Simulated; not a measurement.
## Lattice constants (Å)

A. C (diamond, Fd-3m)
B. BN (zinc blende, F-43m)

Plane-wave PAW calculations with the program, its default PAW set. Each column's cells are at rest at that level. The structures are the rest points that the relaxations reached, not proven lowest. Distinct lengths of the conventional cell; for sheets those of the run's cell.

```csv
system,PBE,r2SCAN (own geometry)
A,3.572,3.560
B,3.625,(withheld)
```

### Question
Complete the blanks.

### Answer

- B, r2SCAN (own geometry): 3.610
